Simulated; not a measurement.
Two isomers of C2H2FN: A = `NC#CF`, B = `FC1C=N1`.

Calculated with an electronic-structure code (gas phase, PBE0-D4/def2-TZVP geometries, no zero-point term in ΔE). CCSD(T)/CBS adds triple-zeta CCSD(T) − MP2 to the extrapolated MP2 energy (def2 sets, frozen cores). DFT in def2-TZVPP. B3LYP here is the variant with VWN-RPA as its local correlation; programs differ in this. Each species was taken in one conformer, which may not be the lowest.

**Question.** Which isomer does CCSD(T)/CBS put lower? Give the gap. (An estimate is asked.)

**Answer.** The calculation gave: B, by 76.0 kJ/mol.

**Question.** Give E(B) − E(A) in kJ/mol with CCSD(T)/def2-TZVPP, CCSD(T)/def2-SVP, B2PLYP, B3LYP-D4, r2SCAN-D4, MP2/def2-TZVPP, PBE-D4. (Estimate.)

**Answer.** Computed: CCSD(T)/def2-TZVPP -79.5, CCSD(T)/def2-SVP -82.9, B2PLYP -68.4, B3LYP-D4 -64.2, r2SCAN-D4 -81.1, MP2/def2-TZVPP -78.0, PBE-D4 -74.5. None reverses the order clearly.

**Question.** Does the order hold for the free energy at 298.15 K (harmonic terms from PBE0-D4)? (Best estimate.)

**Answer.** The calculation gave: Yes: G(B) − G(A) = -74.4 kJ/mol, for one conformer each.

Largest T1 diagnostic: 0.013.

Leaving LDA and LC-ωPBE aside and taking each functional with its dispersion term where it has one, the values, not all of them listed here, spread over 23.9 kJ/mol, from ωB97X-V to BLYP-D4. LDA lies +10.5 kJ/mol from PBE without D4. In def2-TZVPP, CCSD(T) changes the Hartree–Fock value by −12.1 kJ/mol (the triples alone add −3.1 kJ/mol) and MP2 changes it by −10.6 kJ/mol.

Wall times of runs on species here (6 atoms): BLYP-D4/def2-TZVPP single point (2 runs), 0.65 to 1.2 s each; LC-wPBE/def2-TZVPP single point (2 runs), 0.9 to 1.5 s each; wB97X-V/def2-TZVPP single point (2 runs), 2.7 to 4.5 s each; PBE0-D4/def2-TZVP vibrational analysis (2 runs), 44 to 45 s each. They ran on 2 threads of Arm Neoverse V1 or Intel Xeon 6975P-C. The hosts were shared, and the program was a development build.
